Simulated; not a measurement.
Consider vertical energies of changing the electron count of C₂H₃F₂N, SMILES NC=C(F)F (unnamed code through its Python package).

`ip.py`:
```python
import dft as az


def energy(molecule, charge=0, unpaired=0):
    calc = (
        molecule.calculation()
        .basis(gaussian='STO-3G')
        .functional('r2scan0')
        .accuracy('medium')
        .scf(lower_state_search='light')
    )
    if charge:
        calc = calc.charge(charge)
    if unpaired:
        calc = calc.spin('collinear', total=unpaired)
    report = calc.run(threads=1).report
    if report['published_state_doubts']:
        print('  doubts:', report['published_state_doubts'])
    return report['free_energy_ev']


def main() -> None:
    geometry = (
        az.Crystal.molecule()
        .atom('N', (-0.4142, 0.7031, 0.9674))
        .atom('C', (-0.1684, -0.3751, 0.21))
        .atom('C', (0.2241, -0.4407, -1.0708))
        .atom('F', (0.5722, -1.6341, -1.622))
        .atom('F', (0.4576, 0.6809, -1.7853))
        .atom('H', (-0.2269, 0.6767, 1.9407))
        .atom('H', (-0.0795, 1.6127, 0.5475))
        .atom('H', (-0.2727, -1.2805, 0.7567))
    )

    parent = energy(geometry, 0, 0)
    cation = energy(geometry, 1, 1)
    print(f'E(N)   = {parent:.5f} eV')
    print(f'E(N-1) = {cation:.5f} eV  (1 unpaired)')
    print(f'vertical ionisation energy {cation - parent:.3f} eV')


if __name__ == '__main__':
    main()
```

What does it cost to change the electron count at this fixed geometry?

At this unrelaxed geometry removing an electron costs 5.61 eV.

The run itself:

```console
$ python ip.py
E(N)   = -8916.81217 eV
E(N-1) = -8911.20193 eV  (1 unpaired)
vertical ionisation energy 5.610 eV
```

What to keep in mind:
- These settings explore the input space; basis and method may be short of convergence.
- The geometry is a force-field or estimated start, not a minimum of this method, and the basis set is short of its limit. All parts are taken at fixed geometry, without zero-point energy. At an unrelaxed start these energies can be a whole eV from those at the minimum, and a small affinity can change sign.
- The whole script took 2.7 s on 1 thread of Intel(R) Xeon(R) Processor @ 2.30GHz, on a shared host, peak memory 0.25 GiB.
